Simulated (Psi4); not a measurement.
# C3H3F (SMILES C=C[C]F) at UB3LYP/aug-cc-pVDZ

Aim: the vertical ionisation energy of C3H3F at UB3LYP/aug-cc-pVDZ, from 2 runs. 

Program for the calculation: Psi4 1.11.

2 further runs of the same task are left out: 2 set aside as unsound or not needed.

### Step 1. The structure to begin with

The species is C3H3F (7 atoms), meant as a triplet with charge 0. As SMILES, `C=C[C]F`. The coordinates come from a GFN2-xTB relaxation.

Bond lengths: C1–C2 1.381 Å, C2–C3 1.354 Å, C3–F4 1.321 Å, C1–H5 1.074 Å, C1–H6 1.074 Å, C2–H7 1.081 Å. Angles: C1–C2–C3 125.0°, C2–C3–F4 129.5°, C1–C2–H7 119.1°, C3–C2–H7 115.9°, C2–C1–H5 121.2°, C2–C1–H6 120.2°, H5–C1–H6 118.6°.

### Step 2. Energy and gradient at UB3LYP/aug-cc-pVDZ

calc.inp

```
memory 1.6 GB

molecule mol {
  0 3
  C     -0.055490     0.877360    -0.361910
  C      0.214470    -0.103660     0.571450
  C      0.010420    -1.429420     0.386220
  F     -0.467430    -2.066430    -0.667960
  H     -0.459790     0.631190    -1.326290
  H      0.137690     1.908930    -0.133130
  H      0.620120     0.182030     1.531620
  symmetry c1
  no_reorient
  no_com
}

set {
  basis aug-cc-pVDZ
  reference uks
  puream true
  e_convergence 1e-09
  d_convergence 1e-08
  scf_type pk
  dft_radial_points 99
  dft_spherical_points 590
  maxiter 200
}

E, wfn = gradient("b3lyp", return_wfn=True)
print_variables()
```

Started as:

```console
$ psi4 -n 1 calc.inp calc.out
```

calc.out:

```text
Psi4 1.11 release

  Memory set to   1.490 GiB by Python driver.

gradient() will perform analytic gradient computation.

   => Loading Basis Set <=

    Name: AUG-CC-PVDZ
    Role: ORBITAL
    Keyword: BASIS

         ---------------------------------------------------------
                                   SCF
                              UKS Reference
                        1 Threads,   1525 MiB Core
         ---------------------------------------------------------

  ==> Geometry <==

    Molecular point group: c1
    Full point group: C1

    Geometry (in Angstrom), charge = 0, multiplicity = 3:

       Center              X                  Y                   Z               Mass
    ------------   -----------------  -----------------  -----------------  -----------------
         C           -0.055490000000     0.877360000000    -0.361910000000    12.000000000000
         C            0.214470000000    -0.103660000000     0.571450000000    12.000000000000
         C            0.010420000000    -1.429420000000     0.386220000000    12.000000000000
         F           -0.467430000000    -2.066430000000    -0.667960000000    18.998403162730
         H           -0.459790000000     0.631190000000    -1.326290000000     1.007825032230
         H            0.137690000000     1.908930000000    -0.133130000000     1.007825032230
         H            0.620120000000     0.182030000000     1.531620000000     1.007825032230

  Running in c1 symmetry.

  Rotational constants: A =      0.82793  B =      0.13592  C =      0.11675 [cm^-1]
  Rotational constants: A =  24820.62364  B =   4074.66437  C =   3500.07630 [MHz]
  Nuclear repulsion =  100.667766090125895

  Charge       = 0
  Multiplicity = 3
  Electrons    = 30
  Nalpha       = 16
  Nbeta        = 14

  ==> Algorithm <==

  SCF Algorithm Type is PK.
  DIIS enabled.
  MOM disabled.
  Fractional occupation disabled.
  Guess Type is SAD.
  Energy threshold   = 1.00e-09
  Density threshold  = 1.00e-08
  Integral threshold = 1.00e-12

  ==> Primary Basis <==

  Basis Set: AUG-CC-PVDZ
    Blend: AUG-CC-PVDZ
    Number of shells: 51
    Number of basis functions: 119
    Number of Cartesian functions: 127
    Spherical Harmonics?: true
    Max angular momentum: 2

  ==> DFT Potential <==

   => LibXC <=

    Version 7.1.2

   => Composite Functional: B3LYP <=

    B3LYP Hyb-GGA Exchange-Correlation Functional

    Deriv               =              1
    GGA                 =           TRUE
    Meta                =          FALSE

    Exchange Hybrid     =           TRUE
    MP2 Hybrid          =          FALSE

   => Exchange Functionals <=

    0.0800   Slater exchange
    0.7200         Becke 88

   => Exact (HF) Exchange <=

    0.2000               HF

   => Correlation Functionals <=

    0.1900   Vosko, Wilk & Nusair (VWN5_RPA)
    0.8100   Lee, Yang & Parr

   => LibXC Density Thresholds  <==

    XC_HYB_GGA_XC_B3LYP:  1.00E-15

   => Molecular Quadrature <=

    Radial Scheme          =       TREUTLER
    Pruning Scheme         =           NONE
    Nuclear Scheme         =       TREUTLER

    Blocking Scheme        =         OCTREE
    BS radius alpha        =              1
    Pruning alpha          =              1
    Radial Points          =             99
    Spherical Points       =            590
    Total Points           =         393732
    Total Blocks           =           2841
    Max Points             =            256
    Max Functions          =            119
    Weights Tolerance      =       1.00E-15

  ==> Integral Setup <==

  Using in-core PK algorithm.
   Calculation information:
      Number of atoms:                   7
      Number of AO shells:              51
      Number of primitives:            121
      Number of atomic orbitals:       127
      Number of basis functions:       119

      Integral cutoff                 1.00e-12
      Number of threads:                 1

  Performing in-core PK
  Using 50986740 doubles for integral storage.
  We computed 875260 shell quartets total.
  Whereas there are 879801 unique shell quartets.

  ==> DiskJK: Disk-Based J/K Matrices <==

    J tasked:                  Yes
    K tasked:                  Yes
    wK tasked:                  No
    Memory [MiB]:             1029
    Schwarz Cutoff:          1E-12

  Cached 8.3% of DFT collocation blocks in 0.100 [GiB].

  Minimum eigenvalue in the overlap matrix is 6.0862982144E-05.
  Reciprocal condition number of the overlap matrix is 6.2360422324E-06.
    Using symmetric orthogonalization.

  ==> Pre-Iterations <==

  SCF Guess: Superposition of Atomic Densities via on-the-fly atomic UHF (no occupation information).

   -------------------------
    Irrep   Nso     Nmo
   -------------------------
     A        119     119
   -------------------------
    Total     119     119
   -------------------------

  ==> Iterations <==

                        Total Energy        Delta E     RMS |[F,P]|

   @UKS iter SAD:  -215.23043279821323   -2.15230e+02   0.00000e+00
   @UKS iter   1:  -215.43680567861219   -2.06373e-01   6.96899e-03 DIIS/ADIIS
   @UKS iter   2:  -214.53477767752739    9.02028e-01   1.21143e-02 DIIS/ADIIS
   @UKS iter   3:  -215.80164009281029   -1.26686e+00   2.01683e-03 DIIS/ADIIS
   @UKS iter   4:  -215.82918548244953   -2.75454e-02   1.11966e-03 DIIS/ADIIS
   @UKS iter   5:  -215.83935540228660   -1.01699e-02   4.01657e-04 DIIS/ADIIS
   @UKS iter   6:  -215.84031775273192   -9.62350e-04   1.34325e-04 DIIS/ADIIS
   @UKS iter   7:  -215.84053225128960   -2.14499e-04   5.73220e-05 DIIS
   @UKS iter   8:  -215.84057454791085   -4.22966e-05   3.05912e-05 DIIS
   @UKS iter   9:  -215.84058354729495   -8.99938e-06   7.07469e-06 DIIS
   @UKS iter  10:  -215.84058422044640   -6.73151e-07   1.36107e-06 DIIS
   @UKS iter  11:  -215.84058424529749   -2.48511e-08   3.62329e-07 DIIS
   @UKS iter  12:  -215.84058424718651   -1.88902e-09   9.54321e-08 DIIS
   @UKS iter  13:  -215.84058424741690   -2.30386e-10   2.43653e-08 DIIS
   @UKS iter  14:  -215.84058424743185   -1.49498e-11   9.47788e-09 DIIS
  Energy and wave function converged.

  ==> Post-Iterations <==

   Electrons on quadrature grid:
      Nalpha   =   16.0000003706 ; deviation = 3.706e-07
      Nbeta    =   14.0000003513 ; deviation = 3.513e-07
      Ntotal   =   30.0000007219 ; deviation = 7.219e-07

   @Spin Contamination Metric:   3.244657101E-02
   @S^2 Expected:                2.000000000E+00
   @S^2 Observed:                2.032446571E+00
   @S   Expected:                1.000000000E+00
   @S   Observed:                1.000000000E+00

    Orbital Energies [Eh]
    ---------------------

    Alpha Occupied:

       1A    -24.768910     2A    -10.304006     3A    -10.216688
       4A    -10.205892     5A     -1.281514     6A     -0.827527
       7A     -0.702073     8A     -0.615788     9A     -0.536969
      10A     -0.512358    11A     -0.496880    12A     -0.459586
      13A     -0.400350    14A     -0.339464    15A     -0.285809
      16A     -0.210689

    Alpha Virtual:

      17A     -0.009310    18A      0.011889    19A      0.019468
      20A      0.021080    21A      0.049500    22A      0.053521
      23A      0.053692    24A      0.085510    25A      0.085848
      26A      0.098634    27A      0.101749    28A      0.109473
      29A      0.112679    30A      0.124451    31A      0.139371
      32A      0.156012    33A      0.190882    34A      0.200985
      35A      0.211519    36A      0.219997    37A      0.239683
      38A      0.246416    39A      0.272771    40A      0.274791
      41A      0.293549    42A      0.297319    43A      0.330808
      44A      0.360504    45A      0.364892    46A      0.401984
      47A      0.409277    48A      0.418125    49A      0.421146
      50A      0.457014    51A      0.461252    52A      0.477632
      53A      0.478953    54A      0.498616    55A      0.513461
      56A      0.515599    57A      0.540569    58A      0.550175
      59A      0.579335    60A      0.588232    61A      0.617874
      62A      0.618403    63A      0.626787    64A      0.683909
      65A      0.697261    66A      0.711160    67A      0.735534
      68A      0.778125    69A      0.843272    70A      0.895713
      71A      0.900198    72A      0.928850    73A      1.012735
      74A      1.092152    75A      1.182925    76A      1.190622
      77A      1.206981    78A      1.242653    79A      1.279633
      80A      1.280287    81A      1.314399    82A      1.343836
      83A      1.383377    84A      1.408177    85A      1.452349
      86A      1.485865    87A      1.495662    88A      1.501960
      89A      1.518100    90A      1.580175    91A      1.593572
      92A      1.667655    93A      1.686078    94A      1.692128
      95A      1.768122    96A      1.815639    97A      1.849672
      98A      1.875238    99A      1.876149   100A      1.892658
     101A      1.950466   102A      2.107798   103A      2.132286
     104A      2.147415   105A      2.155903   106A      2.212479
     107A      2.337425   108A      2.406513   109A      2.432196
     110A      2.541475   111A      2.699380   112A      2.977575
     113A      3.115114   114A      3.232856   115A      4.443384
     116A      4.471721   117A      4.530881   118A      4.563145
     119A      4.637917

    Beta Occupied:

       1A    -24.762387     2A    -10.280278     3A    -10.218389
       4A    -10.196156     5A     -1.266023     6A     -0.808659
       7A     -0.665712     8A     -0.601535     9A     -0.518516
      10A     -0.488115    11A     -0.470944    12A     -0.448264
      13A     -0.393187    14A     -0.309018

    Beta Virtual:

      15A     -0.108264    16A     -0.083709    17A     -0.007202
      18A      0.012279    19A      0.025463    20A      0.039728
      21A      0.050708    22A      0.058267    23A      0.068640
      24A      0.087563    25A      0.093931    26A      0.099785
      27A      0.105516    28A      0.114453    29A      0.119424
      30A      0.127763    31A      0.142687    32A      0.168661
      33A      0.204644    34A      0.206514    35A      0.216343
      36A      0.223089    37A      0.240721    38A      0.250132
      39A      0.275922    40A      0.278678    41A      0.295852
      42A      0.299568    43A      0.333848    44A      0.369971
      45A      0.378268    46A      0.410684    47A      0.418547
      48A      0.431000    49A      0.432085    50A      0.462301
      51A      0.467929    52A      0.485476    53A      0.488687
      54A      0.503326    55A      0.523167    56A      0.531056
      57A      0.549251    58A      0.556978    59A      0.593775
      60A      0.613046    61A      0.622626    62A      0.630367
      63A      0.635302    64A      0.699964    65A      0.704291
      66A      0.724967    67A      0.748225    68A      0.796548
      69A      0.855227    70A      0.902247    71A      0.906448
      72A      0.935967    73A      1.017917    74A      1.097231
      75A      1.192149    76A      1.203813    77A      1.222435
      78A      1.248821    79A      1.291209    80A      1.299041
      81A      1.336412    82A      1.350488    83A      1.398093
      84A      1.415943    85A      1.463857    86A      1.505505
      87A      1.514065    88A      1.527931    89A      1.551306
      90A      1.594223    91A      1.612032    92A      1.676228
      93A      1.703512    94A      1.709193    95A      1.780135
      96A      1.832398    97A      1.861584    98A      1.884985
      99A      1.885738   100A      1.913851   101A      1.955989
     102A      2.121311   103A      2.147035   104A      2.163286
     105A      2.180374   106A      2.241901   107A      2.353117
     108A      2.415421   109A      2.440610   110A      2.545577
     111A      2.720355   112A      2.983221   113A      3.126041
     114A      3.241507   115A      4.456921   116A      4.486086
     117A      4.539461   118A      4.574579   119A      4.646236

    Final Occupation by Irrep:
              A
    DOCC [    14 ]
    SOCC [     2 ]
    NA   [    16 ]
    NB   [    14 ]

  @UKS Final Energy:  -215.84058424743185

   => Energetics <=

    Nuclear Repulsion Energy =            100.6677660901258946
    One-Electron Energy =                -493.2863213991969928
    Two-Electron Energy =                 199.2380801510018671
    DFT Exchange-Correlation Energy =     -22.4601090893626072
    Empirical Dispersion Energy =           0.0000000000000000
    VV10 Nonlocal Energy =                  0.0000000000000000
    Total Energy =                       -215.8405842474318490

  UHF NO Occupations:
  HONO-2 :   14  A 1.9856583
  HONO-1 :   15  A 1.0000000
  HONO-0 :   16  A 1.0000000
  LUNO+0 :   17  A 0.0143417
  LUNO+1 :   18  A 0.0007305
  LUNO+2 :   19  A 0.0004161
  LUNO+3 :   20  A 0.0003387

Computation Completed

Properties will be evaluated at   0.000000,   0.000000,   0.000000 [a0]

Properties computed using the SCF density matrix

 Multipole Moments:

 ------------------------------------------------------------------------------------
     Multipole            Electronic (a.u.)      Nuclear  (a.u.)        Total (a.u.)
 ------------------------------------------------------------------------------------

 L = 1.  Multiply by 2.5417464519 to convert [e a0] to [Debye]
 Dipole X            :          5.5666854           -5.4659383            0.1007471
 Dipole Y            :         37.8420682          -37.4355501            0.4065181
 Dipole Z            :          4.6225503           -4.4689755            0.1535748
 Magnitude           :                                                    0.4460854

 ------------------------------------------------------------------------------------

	total time  =         44 seconds =       0.73 minutes

         ------------------------------------------------------------
                                   SCF GRAD
         ------------------------------------------------------------

  ==> Geometry <==

    Molecular point group: c1
    Full point group: C1

    Geometry (in Angstrom), charge = 0, multiplicity = 3:

       Center              X                  Y                   Z               Mass
    ------------   -----------------  -----------------  -----------------  -----------------
         C           -0.055490000000     0.877360000000    -0.361910000000    12.000000000000
         C            0.214470000000    -0.103660000000     0.571450000000    12.000000000000
         C            0.010420000000    -1.429420000000     0.386220000000    12.000000000000
         F           -0.467430000000    -2.066430000000    -0.667960000000    18.998403162730
         H           -0.459790000000     0.631190000000    -1.326290000000     1.007825032230
         H            0.137690000000     1.908930000000    -0.133130000000     1.007825032230
         H            0.620120000000     0.182030000000     1.531620000000     1.007825032230

  Nuclear repulsion =  100.667766090125895

  ==> Basis Set <==

  Basis Set: AUG-CC-PVDZ
    Blend: AUG-CC-PVDZ
    Number of shells: 51
    Number of basis functions: 119
    Number of Cartesian functions: 127
    Spherical Harmonics?: true
    Max angular momentum: 2

  ==> DirectJKGrad: Integral-Direct SCF Gradients <==

    Gradient:                    1
    J tasked:                  Yes
    K tasked:                  Yes
    wK tasked:                  No
    Integrals threads:           1
    Schwarz Cutoff:          1E-12

  ==> DFT Potential <==

   => LibXC <=

    Version 7.1.2

   => Composite Functional: B3LYP <=

    B3LYP Hyb-GGA Exchange-Correlation Functional

    Deriv               =              1
    GGA                 =           TRUE
    Meta                =          FALSE

    Exchange Hybrid     =           TRUE
    MP2 Hybrid          =          FALSE

   => Exchange Functionals <=

    0.0800   Slater exchange
    0.7200         Becke 88

   => Exact (HF) Exchange <=

    0.2000               HF

   => Correlation Functionals <=

    0.1900   Vosko, Wilk & Nusair (VWN5_RPA)
    0.8100   Lee, Yang & Parr

   => LibXC Density Thresholds  <==

    XC_HYB_GGA_XC_B3LYP:  1.00E-15

   => Molecular Quadrature <=

    Radial Scheme          =       TREUTLER
    Pruning Scheme         =           NONE
    Nuclear Scheme         =       TREUTLER

    Blocking Scheme        =         OCTREE
    BS radius alpha        =              1
    Pruning alpha          =              1
    Radial Points          =             99
    Spherical Points       =            590
    Total Points           =         393732
    Total Blocks           =           2841
    Max Points             =            256
    Max Functions          =            119
    Weights Tolerance      =       1.00E-15

  -Total Gradient:
     Atom            X                  Y                   Z
    ------   -----------------  -----------------  -----------------
       1        0.000084151148    -0.000787017763     0.000439026335
       2       -0.000889455602    -0.012671655909     0.000904851735
       3        0.000144895711     0.023231515935    -0.005571875182
       4        0.001305247383    -0.001414472921     0.003706876235
       5        0.003896419550     0.001505661454     0.009554278238
       6       -0.001607136320    -0.009767573251    -0.001678794354
       7       -0.002937092748    -0.000113929012    -0.007357475215

	total time  =         12 seconds =       0.20 minutes

  Variable Map:
  ----------------------------------------------------------------------------
  "CURRENT ENERGY"              =>    -215.840584247432
  "CURRENT REFERENCE ENERGY"    =>    -215.840584247432
  "DD SOLVATION ENERGY"         =>       0.000000000000
  "DFT FUNCTIONAL TOTAL ENERGY" =>    -215.840584247432
  "DFT TOTAL ENERGY"            =>    -215.840584247432
  "DFT VV10 ENERGY"             =>       0.000000000000
  "DFT XC ENERGY"               =>     -22.460109089363
  "GRID ELECTRONS ALPHA"        =>      16.000000370614
  "GRID ELECTRONS BETA"         =>      14.000000351271
  "GRID ELECTRONS TOTAL"        =>      30.000000721885
  "NUCLEAR REPULSION ENERGY"    =>     100.667766090126
  "ONE-ELECTRON ENERGY"         =>    -493.286321399197
  "PCM POLARIZATION ENERGY"     =>       0.000000000000
  "PE ENERGY"                   =>       0.000000000000
  "SCF ITERATION ENERGY"        =>    -215.840584247432
  "SCF ITERATIONS"              =>      14.000000000000
  "SCF TOTAL ENERGY"            =>    -215.840584247432
  "TWO-ELECTRON ENERGY"         =>     199.238080151002
  "XC GRID RADIAL POINTS"       =>      99.000000000000
  "XC GRID SPHERICAL POINTS"    =>     590.000000000000
  "XC GRID TOTAL POINTS"        =>  393732.000000000000

  Array Variable Map:
  ----------------------------------------------------------------------------
  "CURRENT DIPOLE"              =>       0.100747112985 ... 0.153574827374 1 by 3
  "CURRENT GRADIENT"            =>       0.000084151148 ... -0.007357475215 7 by 3
  "DFT TOTAL GRADIENT"          =>       0.000084151148 ... -0.007357475215 7 by 3
  "SCF DIPOLE"                  =>       0.100747112985 ... 0.153574827374 1 by 3
  "SCF TOTAL ENERGIES"          =>    -215.230432798213 ... -215.840584247432 1 by 15
  "SCF TOTAL GRADIENT"          =>       0.000084151148 ... -0.007357475215 7 by 3

    Psi4 run time: 0:00:56.14
```

Wall time 57 s (1 thread of Intel Xeon Platinum 8488C (Sapphire Rapids), shared host); peak memory 0.73 GiB.

[end of part 1 of 2]
